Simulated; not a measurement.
# Reading a saddle point

A first-order saddle point of SiNH₇O, closed shell, PBE0-D4/def2-TZVP, with one imaginary mode of 1290i cm⁻¹:

Si1  (-0.695, -0.256, -0.032)
N2  (1.150, -0.476, 0.182)
H3  (-1.006, -1.547, -0.725)
H4  (-1.333, -0.416, 1.296)
O5  (-1.177, 0.761, -1.234)
H6  (0.932, 0.583, 0.683)
H7  (0.028, 1.329, 0.784)
H8  (1.479, -1.277, 0.710)
H9  (1.677, -0.384, -0.679)
H10  (-1.055, 1.681, -0.983)
(Å)

Program: an electronic-structure code. Basis: def2-TZVPP and def2-QZVPP. Cores are frozen in the correlated methods. Extrapolation: Hartree–Fock as exp(−7.88 √X), correlation as X^−2.97.

Q: Which contacts change along the imaginary mode, and what lies on either side? (Judge from chemistry; the calculation decides.)

A: Computed: The step is SiNH₅O ([NH2][SiH2][OH]) + H₂ → SiH₄O ([OH][SiH3]) + NH₃, with the molecules in contact on both sides. Shortening one way: Si1–H7, N2–H6; lengthening the same way: Si1–N2, H6–H7.
| pair | one side (Å) | saddle (Å) | other side (Å) |
| --- | --- | --- | --- |
| Si1–H7 | 4.03 | 1.92 | 1.49 |
| N2–H6 | 2.84 | 1.19 | 1.01 |
| Si1–N2 | 1.71 | 1.87 | 2.69 |
| H6–H7 | 0.75 | 1.18 | 2.93 |

Q: Which side is lower, and how far does the saddle lie above each? (An estimate is asked for; the value comes from the calculation.)

A: By the calculation: The side with Si1–N2, H6–H7 short is lower by 8.48 kcal/mol; the saddle lies 50.14 kcal/mol above it and 41.66 kcal/mol above the other (CCSD(T) at an estimated basis limit (MP2 extrapolated from triple and quadruple zeta, plus CCSD(T) − MP2 in triple zeta); electronic energies).

No T1 diagnostic of these runs exceeds 0.012.

Labels in which every atom is bracketed show which atoms are joined, not bond orders.

For scale, one of the runs: CCSD(T)/def2-TZVPP, 202 basis functions (an equivalent command: `dft run in.yaml --threads 2`). The run took 34 s on 2 CPU threads (shared host), with 2.7 GiB of host memory at its peak.
